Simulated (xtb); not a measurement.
Species: HO, SMILES `[OH]` (charge 0, multiplicity 2).

Task: Give a relaxed geometry from xtb with GFN2-xTB.

Result: The end point of this relaxation (the atoms follow the SMILES, hydrogens last).
Cartesian coordinates (Å) in one orientation:
```xyz
2

O      0.482     0.000     0.000
H     -0.482     0.000     0.000
```
